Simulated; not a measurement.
The volume per atom in a series of structures.

Cell A: HCF (Amm2), 6 atoms in the cell; this is a structure built by hand that this text hasn't matched to a measured one, k-point mesh 14×8×8 on the run's own vectors.
```yaml
crystal:
  lattice:
    - [2.58075, 0.00000, 0.00000]
    - [0.00000, 0.00000, -4.77031]
    - [0.00000, 4.27305, 2.38516]
  atoms:
    - { symbol: C, position: [0.00000, 0.00271, 0.00000] }
    - { symbol: F, position: [0.00000, 0.95482, 0.25789] }
    - { symbol: F, position: [0.00000, 0.69693, 0.74211] }
    - { symbol: C, position: [0.50000, 0.17618, 0.00000] }
    - { symbol: H, position: [0.50000, 0.41539, 0.20704] }
    - { symbol: H, position: [0.50000, 0.20835, 0.79296] }
```

Cell B: HCF (Pmma), 12 atoms in the cell; this is a structure built by hand that this text hasn't matched to a measured one, k-point mesh 14×8×4 on the run's own vectors.
```xyz
12
Lattice="0.0000 2.5808 0.0000 0.0000 0.0000 4.7570 8.5396 0.0000 0.0000" Properties=species:S:1:pos:R:3 pbc="T T T"
C      6.4047     0.0000     2.7904
F      7.5070     0.0000     3.6339
F      5.3024     0.0000     3.6339
C      6.4047     1.2904     1.9629
H      7.2891     1.2904     1.3153
H      5.5202     1.2904     1.3153
C      2.1349     0.0000     1.9666
F      3.2372     0.0000     1.1231
F      1.0326     0.0000     1.1231
C      2.1349     1.2904     2.7940
H      3.0194     1.2904     3.4417
H      1.2504     1.2904     3.4417
```

Plane-wave PAW calculations with the program, its default PAW set. Each column's cells are at rest at that level. No structure search was made; lower ones may exist. The meshes named are those of the closing points.

Values (Å³):

```csv
cell,PBE+D3(BJ),r2SCAN+D4 (own geometry)
A,8.77,8.18
B,8.74,8.16
```

With PBE+D3(BJ) the value differs by no more than 0.03 Å³ between the cells. With r2SCAN+D4 (own geometry) the value differs by no more than 0.02 Å³ between the cells.
